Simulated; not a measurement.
in.yaml

```yaml
crystal:
  periodic: [false, false, false]
  atoms:
    - {symbol: Ge, position_ang: [0.000000, -0.045686, 0.670336]}
    - {symbol: O, position_ang: [0.000000, 0.594971, -1.077299]}
    - {symbol: O, position_ang: [0.000000, -0.387547, -1.966143]}
basis:
  gaussian: {orbitals: cc-pVDZ}
magnetization: {spin_polarized: false, initial_magnetization: 4}
correlation: {active_space: {window: {electrons: 8, orbitals: 6}}}
scf: {lower_state_search: full}
output: {forces: true}
```

```sh
$ dft run in.yaml --threads 1 --pin off --events-out ev --progress --plain --max-ram 2393MiB
```

Output:

```
593 factors; integrals over basis functions are off by at most 7.8e-4 eV
mean field evaluation 1: about -60538.6550 eV, gradient 2.0e1 eV
mean field evaluation 2: about -60538.7081 eV, gradient 2.0e1 eV
mean field evaluation 4: about -60539.9514 eV, gradient 3.3e0 eV
mean field evaluation 8: about -60540.1297 eV, gradient 1.6e0 eV
mean field evaluation 16: about -60540.4124 eV, gradient 4.2e-1 eV
mean field evaluation 32: about -60530.3086 eV, gradient 3.7e1 eV
mean field evaluation 64: about -60539.0603 eV, gradient 1.3e1 eV
mean field evaluation 96: about -60540.3884 eV, gradient 5.4e-1 eV
mean field evaluation 128: about -60540.4657 eV, gradient 6.5e-1 eV
mean field evaluation 160: about -60540.1960 eV, gradient 2.6e-1 eV
mean field evaluation 192: about -60538.7055 eV, gradient 9.9e0 eV
mean field evaluation 224: about -60459.5406 eV, gradient 5.9e1 eV
mean field evaluation 256: about -60454.5983 eV, gradient 9.2e1 eV
mean field evaluation 288: about -60464.9212 eV, gradient 7.3e1 eV
mean field evaluation 320: about -60540.1874 eV, gradient 1.5e-4 eV
mean field evaluation 352: about -60540.0388 eV, gradient 4.8e-2 eV
mean field evaluation 384: about -60534.3591 eV, gradient 2.2e1 eV
mean field evaluation 416: about -60540.1874 eV, gradient 1.5e-5 eV
mean field evaluation 448: about -60540.2224 eV, gradient 5.0e-1 eV
mean field evaluation 480: about -60540.1874 eV, gradient 8.7e-3 eV
mean field -60540.51036768 eV, -2224.8227201805 hartree, gradient 2.1e-6 eV, S^2 6.000000; 18 other end points of the search recorded, 0 dependent functions left out
reference -60540.51036768 eV, -2224.8227201805 hartree; 26, 22 occupied and 29, 33 virtual orbitals, 593 factors
state -60541.17014511 eV, -2224.8469665537 hartree
the calculation of the forces begins
Total energy: -60541.17014511 eV, -2224.8469665537 hartree
Atom 0 at     0.000000    -0.045686     0.670336 Å, force     0.000000    -1.674069     5.912899 eV/Å
Atom 1 at     0.000000     0.594971    -1.077299 Å, force    -0.000000    -3.658527    -9.859247 eV/Å
Atom 2 at     0.000000    -0.387547    -1.966143 Å, force     0.000000     5.332596     3.946348 eV/Å
Dipole moment:     0.000000     0.042102    -0.502545 e Å
```

Forces (eV/Å):
```
Ge   0.000 -1.674  5.913
O    0.000 -3.659 -9.859
O    0.000  5.333  3.946
```

Ran on 1 thread of Arm Neoverse V1, shared host: 21 s wall, 0.22 GiB peak host memory.
